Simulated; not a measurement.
System: C$_{7}$H$_{14}$, charge 0, multiplicity 1. SMILES: C1[C@@H](CC[C@@H]1C)C
Coordinates optimised at B3LYP-D3(BJ)/def2-TZVP:
```
C
H 1 1.0922
H 1 1.0972 2 107.40
C 1 1.5311 2 113.12 3 121.08
H 4 1.0961 1 107.48 2 48.74
C 4 1.5216 5 108.44 1 124.82
H 6 1.0924 4 111.46 5 -59.34
H 6 1.0925 7 107.72 4 -122.45
H 6 1.0935 7 107.83 8 -115.98
C 1 1.5312 2 113.10 3 -121.10
H 10 1.0961 1 107.47 2 -48.43
C 10 1.5217 11 108.42 1 -124.77
H 12 1.0924 10 111.46 11 59.37
H 12 1.0925 13 107.72 10 122.45
H 12 1.0935 13 107.83 14 115.98
C 4 1.5447 5 108.24 1 -110.92
H 16 1.0909 4 111.60 5 -34.09
H 16 1.0929 17 106.63 4 119.42
C 10 1.5454 11 108.23 1 111.00
H 19 1.0909 10 111.53 11 33.20
H 19 1.0928 20 106.61 10 -119.47
```


Quantity: enthalpy of formation at 298 K (from the atomisation energy, B3LYP-D3(BJ)/def2-TZVP harmonic zero-point and thermal terms from the program, and the atoms' enthalpies of formation in the G2/97 table; no spin-orbit terms, and no core term in the frozen-core levels), in kcal/mol. Cores are frozen in the correlated levels unless marked. Open shells are spin-unrestricted. No spin-orbit coupling. Non-relativistic. The coupled-cluster limit lacks core correlation, which all-electron functionals hold. Basis-set limits of correlation are two-point, X^-3; Hartree-Fock from the larger set. [CCSD(T)-MP2]/basis is that difference in the basis named.

Measured: -32.5 kcal/mol (CRC Handbook, as tabulated in the package chemicals); it holds spin-orbit and relativistic effects, and any other conformers, which these rows lack, and core correlation, which the frozen-core levels lack. This is an older compilation, not checked against later work.

### Question
Rank these levels by their absolute error against the measured value, smallest first: HF/cc-pVTZ; HF/6-31G; MP2/STO-3G; RI-MP2/CBS(aug-cc-pVTZ,aug-cc-pVQZ)+[CCSD(T)-MP2]/aug-cc-pVTZ; PBE0/def2-TZVPD.

### Answer
RI-MP2/CBS(aug-cc-pVTZ,aug-cc-pVQZ)+[CCSD(T)-MP2]/aug-cc-pVTZ (-29.4 kcal/mol, error 3.1), PBE0/def2-TZVPD (-37.8 kcal/mol, error -5.3), MP2/STO-3G (-122.7 kcal/mol, error -90.2), HF/cc-pVTZ (463.8 kcal/mol, error 496.3), HF/6-31G (517.7 kcal/mol, error 550.2)…
